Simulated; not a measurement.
Pulling on the C1–S2 bond in CH4S (SMILES CS) (multiplicity 1 held, fragments rigid). Energies count from the point at 1.823 Å.
Geometry at that point (charge 0, multiplicity 1):
```xyz
6

C     -1.0696    -0.4350     0.0783
S      0.5851     0.3188    -0.0544
H     -1.2140    -0.9036     1.0494
H     -1.7831     0.3805    -0.0271
H     -1.2409    -1.1556    -0.7185
H      1.2940    -0.8118     0.0960
```

Restricted levels (R-, RO-) in cc, def2 and unpolarised 6-31G sets keep to the state of the molecule at rest. U- levels take the lowest unrestricted solution at each point, which mixes spins at long bonds. Active spaces are followed from a long bond inwards. Of the coupled-cluster curves, these end over 12 kcal/mol above U-CCSD(T), on another limit or by the restricted method's failure: R-CCSD/cc-pV(D+d)Z. Curves can end on different states.

Cores are frozen in the correlated methods.

Codes used: the program with Gaussian orbitals. Values without a source in brackets are computed.

Energies in eV.

```tsv
R (Å)	U-HF/cc-pV(D+d)Z	R-MP2/cc-pV(D+d)Z	R-CCSD/cc-pV(D+d)Z	U-CCSD(T)/cc-pV(D+d)Z	R-CCSDT/cc-pV(D+d)Z	FIC-MRCISD+Q on CASSCF(4,3)/cc-pV(D+d)Z
1.458	2.64	2.62	2.68	2.69	2.69	2.70
1.641	0.45	0.45	0.48	0.49	0.49	0.50
1.823	0.00	0.00	0.00	0.00	0.00	0.00
2.005	0.31	0.29	0.26	0.25	0.24	0.24
2.188	0.92	0.88	0.81	0.77	0.76	0.75
2.461	1.75	1.88	1.74	1.70	1.63	1.60
2.735	2.06	2.79	2.55	2.52	2.34	2.31
3.190	2.23	3.92	3.48	3.21	3.06	3.00
3.646	2.28	4.53	3.96	3.37	3.34	3.26
4.193	2.30	4.70	4.20	3.41	3.44	3.36
4.922	2.31	4.28	4.31	3.43	3.46	3.38
5.834	2.31	3.33	4.34	3.43	3.46	3.39
```

Doubts at one or more of the structures used: a spin-contaminated determinant (U-HF/cc-pV(D+d)Z, U-CCSD(T)/cc-pV(D+d)Z); a restricted determinant that unrestricted orbitals would lower (R-MP2/cc-pV(D+d)Z, R-CCSD/cc-pV(D+d)Z, R-CCSDT/cc-pV(D+d)Z); other coupled-cluster roots lie near (R-CCSD/cc-pV(D+d)Z, R-CCSDT/cc-pV(D+d)Z); T1 above 0.05 (R-CCSD/cc-pV(D+d)Z, U-CCSD(T)/cc-pV(D+d)Z, R-CCSDT/cc-pV(D+d)Z); the program's own flag: other amplitudes (U-CCSD(T)/cc-pV(D+d)Z); active orbitals that take no part (FIC-MRCISD+Q on CASSCF(4,3)/cc-pV(D+d)Z).
